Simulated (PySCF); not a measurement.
Compound: N-methylpropionamide, C4H9NO.
SMILES with atom numbers: `[CH3:1][CH2:2][C:3](=[O:4])[NH:5][CH3:6]` (hydrogens: H7, H8, H9 on C1; H10, H11 on C2; H12 on N5; H13, H14, H15 on C6)

All values: wB97X-D/pcSseg-2 (PySCF, non-relativistic), on one gas-phase PBE0-D3(BJ)/def2-TZVP geometry that isn't relaxed in the solvent. The solvent is an IEF-PCM continuum (Bondi radii, 1.10 Å for H, scaled by 1.2). Specific hydrogen bonds and non-electrostatic terms are outside this model.

Gas phase at wB97X-D/pcSseg-2: HOMO -9.18 eV, LUMO 2.02 eV, dipole 3.75 D.

Q: What does the continuum do to the energy, the frontier levels and the dipole at wB97X-D/pcSseg-2 in chloroform?

A: 
```json
{"solvent": "chloroform", "ε": "4.711", "E(solvent) − E(gas) (kcal/mol)": "-5.59", "polarisation term (kcal/mol)": "-6.63", "distortion of the solute (kcal/mol)": "1.04", "HOMO (eV)": "-9.16", "LUMO (eV)": "2.32", "dipole (D)": "4.77"}
```

Polarisation term: ½ Σ q·V over the induced surface charges. Distortion: the rise of the solute's own energy as its density leaves the gas-phase optimum.

Q: Which radius a makes the point-dipole formula ΔE = −[(ε − 1)/(2ε + 1)]·μ²/a³ give the value in chloroform, with the gas-phase dipole?

A: μ = 1.473 au and |ΔE| = 0.00892 Eh give a = 2.34 Å; the farthest nucleus lies 3.31 Å from the centroid of the nuclei, so such a sphere wouldn't even hold the nuclei. The formula assumes a rigid point dipole at the centre of a sphere.

Time: 65 s of wall time; peak memory 1.6 GiB. Hardware: an Arm Neoverse V1 with one thread, shared host with 32 logical CPUs at a one-minute load of 10. This is the whole shielding run at wB97X-D/pcSseg-2 in chloroform, SCF included.

The values belong to the conformer `[CH3:1][CH2:2][C:3](=[O:4])[NH:5][CH3:6]`: C1–C2–C3–O4 -6°, C2–C3–N5–C6 179°.

wB97X-D is run here without its empirical dispersion term; that term would change no orbital, density or response property at a fixed geometry.
